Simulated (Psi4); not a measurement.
# SiHF (SMILES F[SiH]): SVWN5/def2-TZVPPD

What is the vertical electron affinity of SiHF at SVWN5/def2-TZVPPD? 

The results are computed with Psi4 1.11.

2 further runs of the same task are left out: 2 set aside as unsound or not needed.

### Step 1. The system as given

SiHF: 3 atoms, total charge 0, spin state singlet. As SMILES, `F[SiH]`. Geometry: relaxed at PBE0-D4/def2-TZVP.

Bond lengths: F1–Si2 1.612 Å, Si2–H3 1.541 Å. Angles: F1–Si2–H3 96.3°.

### Step 2. A single-point energy at SVWN5/def2-TZVPPD

File input.dat:

```
memory 2.2 GB

molecule molecule1 {
  F
  Si 1 R2
  H 2 R3 1 A3

  R2 = 1.612168
  R3 = 1.540551
  A3 = 96.30929
  symmetry c1
  no_reorient
  no_com
}

set basis def2-TZVPPD
set reference rks
set puream true
set e_convergence 1e-09
set d_convergence 1e-08
set scf_type pk
set dft_radial_points 99
set dft_spherical_points 590

E, wfn = energy('scf', dft_functional={"name": "SVWN5", "x_functionals": {"LDA_X": {}}, "c_functionals": {"LDA_C_VWN": {}}}, return_wfn=True)
oeprop(wfn, 'QUADRUPOLE', 'MULLIKEN_CHARGES', 'MAYER_INDICES')
```

Command:

```console
$ psi4 input.dat output.dat -n 1
```

output.dat, shortened:

```text
[...]
  Running in c1 symmetry.
[...]
  Nuclear repulsion =   48.194571950340311
[...]
  Multiplicity = 1
[...]
  Nalpha       = 12
  Nbeta        = 12
[...]
    Number of basis functions: 105
[...]
   @RKS iter   1:  -388.11281885297939   -3.05241e-01   4.67235e-03 ADIIS/DIIS
[...]
   @RKS iter  10:  -388.19058877678157   -5.11591e-12   8.99573e-09 DIIS
[...]
    Orbital Energies [Eh]
    ---------------------
    Doubly Occupied:
       1A    -65.169384     2A    -24.106569     3A     -5.067827
       4A     -3.513751     5A     -3.508337     6A     -3.502163
       7A     -1.091216     8A     -0.499065     9A     -0.407317
      10A     -0.406425    11A     -0.366854    12A     -0.218197
[...]
  @RKS Final Energy:  -388.19058877678157
   => Energetics <=
    Nuclear Repulsion Energy =             48.1945719503403112
    One-Electron Energy =                -636.7569763274345860
    Two-Electron Energy =                 230.2307839661933144
    DFT Exchange-Correlation Energy =     -29.8589683658806138
    Empirical Dispersion Energy =           0.0000000000000000
    VV10 Nonlocal Energy =                  0.0000000000000000
    Total Energy =                       -388.1905887767815670
[...]
 Multipole Moments:
 ------------------------------------------------------------------------------------
     Multipole            Electronic (a.u.)      Nuclear  (a.u.)        Total (a.u.)
 ------------------------------------------------------------------------------------
 L = 1.  Multiply by 2.5417464519 to convert [e a0] to [Debye]
 Dipole X            :         -1.3443578            1.4349602            0.0906024
 Dipole Y            :          1.3418223           -1.6896620           -0.3478397
 Dipole Z            :         -0.0000003            0.0000000           -0.0000003
 Magnitude           :                                                    0.3594457
 L = 2.  Multiply by 1.3450342976 to convert [e a0^2] to [Debye ang]
 Quadrupole XX       :        -23.5549295            8.1097715          -15.4451579
 Quadrupole XY       :          3.7116548           -4.2939996           -0.5823447
[...]
  Mulliken Charges: (a.u.)
   Center  Symbol    Alpha    Beta     Spin     Total
       1     F     4.56963  4.56963  0.00000 -0.13926
       2    SI     6.90890  6.90890  0.00000  0.18220
       3     H     0.52147  0.52147  0.00000 -0.04294
   Total alpha = 12.00000, Total beta = 12.00000, Total charge = -0.00000
  Mayer Bond Indices:
[...]
```

Run time: 11 s. Hardware: 1 thread of Intel Xeon Platinum 8175M at 2.50GHz (Skylake/Cascade Lake), shared host; peak memory 0.56 GiB.

### Step 3. The doublet anion: energy and gradient at USVWN5/def2-TZVPPD

File run.py:

```python
import psi4

psi4.set_memory('2200 MB')
psi4.set_num_threads(1)
psi4.set_output_file('psi4.out', False)

geom = psi4.geometry("""
-1 2
F     -1.090200     0.024400    -0.602300
Si     0.186800     0.629400     0.173800
H      0.892400    -0.718600     0.415300
symmetry c1
no_reorient
no_com
""")

psi4.set_options({
    'basis': 'def2-TZVPPD',
    'reference': 'uks',
    'puream': True,
    'e_convergence': 1e-09,
    'd_convergence': 1e-08,
    'scf_type': 'pk',
    'dft_radial_points': 99,
    'dft_spherical_points': 590,
    'maxiter': 100,
})

energy_value, wavefunction = psi4.gradient('scf', dft_functional={"name": "SVWN5", "x_functionals": {"LDA_X": {}}, "c_functionals": {"LDA_C_VWN": {}}}, molecule=geom, return_wfn=True)
print('gradient / Eh bohr^-1')
print(energy_value.np.round(6))
print(f'energy = {wavefunction.energy():.10f} Eh')
for k, v in sorted(psi4.core.scalar_variables().items()):
    print(f'{k:45s} {v:18.10f}')
```

Command:

```console
$ python run.py
```

psi4.out, shortened:

```text
[...]
  Running in c1 symmetry.
[...]
  Nuclear repulsion =   48.194575348987868
[...]
  Multiplicity = 2
[...]
  Nalpha       = 13
  Nbeta        = 12
[...]
    Number of basis functions: 105
[...]
   @UKS iter   1:  -388.03409519937105   -2.26517e-01   5.89887e-03 ADIIS/DIIS
[...]
   @UKS iter  12:  -388.21497701692562   -1.98952e-12   2.78805e-09 DIIS
[...]
   @S^2 Observed:                7.525418612E-01
[...]
  @UKS Final Energy:  -388.21497701692562
   => Energetics <=
    Nuclear Repulsion Energy =             48.1945753489878683
    One-Electron Energy =                -642.8316926737905987
    Two-Electron Energy =                 236.5045335783974565
    DFT Exchange-Correlation Energy =     -30.0823932705203347
    Empirical Dispersion Energy =           0.0000000000000000
    VV10 Nonlocal Energy =                  0.0000000000000000
    Total Energy =                       -388.2149770169256158
[...]
 Multipole Moments:
 ------------------------------------------------------------------------------------
     Multipole            Electronic (a.u.)      Nuclear  (a.u.)        Total (a.u.)
 ------------------------------------------------------------------------------------
 L = 1.  Multiply by 2.5417464519 to convert [e a0] to [Debye]
 Dipole X            :         11.6404901          -11.9132114           -0.2727214
 Dipole Y            :        -16.8165361           15.7085374           -1.1079987
 Dipole Z            :          4.5859376           -4.8607535           -0.2748159
 Magnitude           :                                                    1.1736958
[...]
  -Total Gradient:
     Atom            X                  Y                   Z
    ------   -----------------  -----------------  -----------------
       1        0.031524287610     0.014141130576     0.019070547898
       2       -0.026694809338    -0.021919929942    -0.017256406669
       3       -0.004824356701     0.007780668611    -0.001811090627
[...]
```

Standard output:

```text
gradient / Eh bohr^-1
[[ 0.031524  0.014141  0.019071]
 [-0.026695 -0.02192  -0.017256]
 [-0.004824  0.007781 -0.001811]]
energy = -388.2149770169 Eh
CURRENT ENERGY                                   -388.2149770169
CURRENT REFERENCE ENERGY                         -388.2149770169
DD SOLVATION ENERGY                                 0.0000000000
DFT FUNCTIONAL TOTAL ENERGY                      -388.2149770169
DFT TOTAL ENERGY                                 -388.2149770169
DFT VV10 ENERGY                                     0.0000000000
DFT XC ENERGY                                     -30.0823932705
GRID ELECTRONS ALPHA                               12.9999998840
GRID ELECTRONS BETA                                11.9999999195
GRID ELECTRONS TOTAL                               24.9999998035
NUCLEAR REPULSION ENERGY                           48.1945753490
ONE-ELECTRON ENERGY                              -642.8316926738
PCM POLARIZATION ENERGY                             0.0000000000
PE ENERGY                                           0.0000000000
SCF ITERATION ENERGY                             -388.2149770169
SCF ITERATIONS                                     12.0000000000
SCF TOTAL ENERGY                                 -388.2149770169
TWO-ELECTRON ENERGY                               236.5045335784
XC GRID RADIAL POINTS                              99.0000000000
XC GRID SPHERICAL POINTS                          590.0000000000
XC GRID TOTAL POINTS                           170482.0000000000
```

Run time: 27 s. Hardware: 1 thread of Intel Xeon Platinum 8175M at 2.50GHz (Skylake/Cascade Lake), shared host; peak memory 0.56 GiB.

### Step 4. Outcome

Level: SVWN5/def2-TZVPPD.

```
                                         quantity          value
                       singlet SiHF: total energy  -388.19059 Eh
                      singlet SiHF: dipole moment         0.91 D
                        singlet SiHF: HOMO energy       -5.94 eV
                        singlet SiHF: LUMO energy       -3.76 eV
                      singlet SiHF: HOMO–LUMO gap        2.17 eV
                      doublet anion: total energy  -388.21498 Eh
doublet anion: HOMO energy (highest over α and β)        2.34 eV
 doublet anion: LUMO energy (lowest over α and β)        3.25 eV
                              doublet anion: ⟨S²⟩          0.753
          doublet anion: largest force on an atom     2.029 eV/Å
vertical electron affinity (to the doublet anion)       0.664 eV
```

**Reading.** At fixed nuclei the extra electron is bound by 0.66 eV (64.0 kJ/mol). Mulliken charges (singlet SiHF) run from -0.14 on F1 to +0.18 on Si2; in a basis this large or diffuse they mean little. The HOMO (doublet anion) lies at positive energy, 2.34 eV, as semi-local functionals often give for anions; only total energies tell whether the electron is bound.
